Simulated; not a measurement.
# How the bulk modulus of cubic ReO3 moves with the method

No measured value is used here.

```csv
level (code),value (GPa),cell (Å³/atom)
LDA,274,12.91
PBE,242,13.45
PBE-D4,249,13.30
r²SCAN0,296,12.79
Hartree–Fock,344,12.53
```

The crystal itself was run without spin with LDA, PBE, PBE-D4, r²SCAN0, Hartree–Fock; a magnetic state was not tried in these runs. Density-functional levels without +SOC have no spin–orbit coupling. r²SCAN0, Hartree–Fock: the run has no spin polarisation, so it can have missed a magnetic state. Each level is taken at its own relaxed cell. Cutoffs and k meshes differ between the levels. The program's density-functional and Hartree–Fock values are scalar-relativistic unless marked +SOC, with PAW data made under PBE.

The program is a code for electronic structure.
